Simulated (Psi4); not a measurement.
# SiO2 (SMILES O=[Si]=O): MP2/cc-pVTZ (density fitting, density fitting for correlation, sweep point 6)

Aim: the vertical ionisation energy of SiO2 at MP2/cc-pVTZ (density fitting, density fitting for correlation, sweep point 6), from 2 runs. 

The results are computed with Psi4 1.11.

### Step 1. The system as given

SiO2 has 3 atoms, charge 0, and is taken as a singlet. As SMILES, `O=[Si]=O`. Geometry: relaxed at PBE0-D4/def2-TZVP.

Bond lengths: O1–Si2 1.506 Å, Si2–O3 1.506 Å. Angles: O1–Si2–O3 180.0°.

### Step 2. The energy at MP2/cc-pVTZ (density fitting, density fitting for correlation, sweep point 6)

Contents of input.inp:

```
memory 1.6 GB

molecule {
  0 1
  O      0.697730     1.229600     0.518760
  Si    -0.000010     0.000000     0.000000
  O     -0.697730    -1.229610    -0.518760
  units angstrom
  symmetry c1
}

set basis cc-pVTZ
set reference rhf
set puream true
set scf_type df
set num_frozen_docc 7

result = energy("mp2")
```

Launch:

```bash
$ psi4 -n 1 input.inp input.out
```

input.out, shortened:

```text
[...]
  Running in c1 symmetry.
[...]
  Nuclear repulsion =   89.956438948079580
[...]
  Multiplicity = 1
[...]
  Nalpha       = 15
  Nbeta        = 15
[...]
    Number of basis functions: 94
[...]
   @DF-RHF iter   1:  -438.49021732142967   -9.52679e-01   8.09605e-03 ADIIS/DIIS
[...]
   @DF-RHF iter  11:  -438.71892466488589   -3.41061e-13   5.19408e-09 DIIS
[...]
    Orbital Energies [Eh]
    ---------------------
    Doubly Occupied:
       1A    -68.875208     2A    -20.579239     3A    -20.579223
       4A     -6.224880     5A     -4.331615     6A     -4.331615
       7A     -4.328640     8A     -1.323616     9A     -1.296837
      10A     -0.649522    11A     -0.566716    12A     -0.549820
      13A     -0.549820    14A     -0.506897    15A     -0.506897
[...]
  @DF-RHF Final Energy:  -438.71892466488589
   => Energetics <=
    Nuclear Repulsion Energy =             89.9564389480795796
    One-Electron Energy =                -786.9496349203577665
    Two-Electron Energy =                 258.2742713073922687
    Total Energy =                       -438.7189246648858898
[...]
 Multipole Moments:
 ------------------------------------------------------------------------------------
     Multipole            Electronic (a.u.)      Nuclear  (a.u.)        Total (a.u.)
 ------------------------------------------------------------------------------------
 L = 1.  Multiply by 2.5417464519 to convert [e a0] to [Debye]
 Dipole X            :         -0.0000304           -0.0000001           -0.0000305
 Dipole Y            :         -0.0000006           -0.0000000           -0.0000006
 Dipole Z            :         -0.0000016           -0.0000000           -0.0000016
 Magnitude           :                                                    0.0000305
[...]
```

Run time: 4.8 s. Hardware: 1 thread of Intel Xeon at 2.70GHz, shared host; peak memory 0.31 GiB.

### Step 3. The doublet cation at the same level

Contents of calc.inp:

```
memory 1600 MB

molecule mol {
  1 2
  O      0.697730     1.229600     0.518760
  Si    -0.000010     0.000000     0.000000
  O     -0.697730    -1.229610    -0.518760
  symmetry c1
}

set basis cc-pVTZ
set reference uhf
set puream true
set scf_type df
set num_frozen_docc 7
set maxiter 100

energy('mp2')
print_variables()
```

Launch:

```bash
$ psi4 -n 1 calc.inp calc.out
```

calc.out, shortened:

```text
[...]
  Running in c1 symmetry.
[...]
  Nuclear repulsion =   89.956438948079580
[...]
  Multiplicity = 2
[...]
  Nalpha       = 15
  Nbeta        = 14
[...]
    Number of basis functions: 94
[...]
   @DF-UHF iter   1:  -438.14683706690522   -6.09298e-01   5.23124e-03 ADIIS/DIIS
[...]
   @DF-UHF iter  19:  -438.30348618902514    1.08969e-10   4.22118e-09 DIIS
[...]
   @S^2 Observed:                1.087445140E+00
[...]
    Orbital Energies [Eh]
    ---------------------
    Alpha Occupied:
       1A    -69.181539     2A    -20.960082     3A    -20.960070
       4A     -6.531349     5A     -4.639226     6A     -4.639134
       7A     -4.632853     8A     -1.721614     9A     -1.701368
      10A     -0.997402    11A     -0.971112    12A     -0.955787
      13A     -0.938383    14A     -0.906023    15A     -0.882768
    Alpha Virtual:
      16A     -0.254911    17A     -0.160792    18A     -0.158817
      19A      0.019417    20A      0.078117    21A      0.080758
      22A      0.085211    23A      0.122572    24A      0.128258
      25A      0.279513    26A      0.292740    27A      0.361028
[...]
  @DF-UHF Final Energy:  -438.30348618902514
   => Energetics <=
    Nuclear Repulsion Energy =             89.9564389480795796
    One-Electron Energy =                -777.0048886575942788
    Two-Electron Energy =                 248.7449635204895344
    Total Energy =                       -438.3034861890251364
  UHF NO Occupations:
  HONO-2 :   13  A 1.9925907
  HONO-1 :   14  A 1.8318216
[...]
 Multipole Moments:
 ------------------------------------------------------------------------------------
     Multipole            Electronic (a.u.)      Nuclear  (a.u.)        Total (a.u.)
 ------------------------------------------------------------------------------------
 L = 1.  Multiply by 2.5417464519 to convert [e a0] to [Debye]
 Dipole X            :         -0.0001266           -0.0000001           -0.0001266
 Dipole Y            :         -0.0000022           -0.0000000           -0.0000022
 Dipole Z            :         -0.0000054           -0.0000000           -0.0000054
 Magnitude           :                                                    0.0001268
[...]
```

Run time: 5.7 s. Hardware: 1 thread of Intel Xeon at 2.70GHz, shared host; peak memory 0.31 GiB.

### Step 4. What came out

At MP2/cc-pVTZ (density fitting, density fitting for correlation, sweep point 6), 7 core orbitals frozen:

| quantity | value |
| --- | --- |
| singlet SiO2: total energy | -439.30607 Eh |
| singlet SiO2: HOMO energy (Hartree–Fock orbitals) | -13.79 eV |
| singlet SiO2: LUMO energy (Hartree–Fock orbitals) | 0.20 eV |
| singlet SiO2: HOMO–LUMO gap (Hartree–Fock orbitals) | 14.00 eV |
| singlet SiO2: correlation energy (7 core orbitals frozen) | -587.1 mEh |
| doublet cation: total energy | -438.79974 Eh |
| doublet cation: HOMO energy (Hartree–Fock orbitals) (highest over α and β) | -18.49 eV |
| doublet cation: LUMO energy (Hartree–Fock orbitals) (lowest over α and β) | -9.18 eV |
| doublet cation: correlation energy (7 core orbitals frozen) | -496.3 mEh |
| doublet cation: ⟨S²⟩ of the reference determinant | 1.087 |
| vertical ionisation energy (to the doublet cation) | 13.778 eV |

The vertical ionisation energy comes to 13.78 eV (318 kcal/mol). ⟨S²⟩ (doublet cation) is 1.09 where a pure doublet has 0.75: the reference is spin-contaminated.
